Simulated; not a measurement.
fcc Ca, treated with HSE06 (plane waves, PAW).

The geometry comes from r²SCAN and was not relaxed further with HSE06. An unreconstructed slab of the (111) face has 6 atoms, two equal faces of 13.424 Å² each and an energy of -10904.9821 eV. A bulk cell of 3 atoms with the same orientation and in-plane k mesh has -5452.8875 eV. Energies are extrapolated to zero smearing.

Numerical settings: plane-wave cutoff 500 eV, 12×12×1 k mesh (along the axes of the cell as run), Fermi–Dirac smearing 0.1 eV, scalar-relativistic PAW data made under PBE.

Worked out: γ = (E_slab − N E_bulk per atom)/2A = [-10904.9821 − 6 × (-5452.8875/3)]/(2 × 13.424) = 0.0295 eV/Å². With 16.022 J/m² per eV/Å² this is 0.47 J/m², or 0.40 eV per surface cell and face.

Note: exact exchange on metals is sensitive to the k mesh and can open a false gap; the run warned that the count of filled bands differs between k points; the run warned that its SCF threshold was loose for the stress; the run warned of electron density left in the vacuum; the run warned that its exchange threshold was loose for the stress.
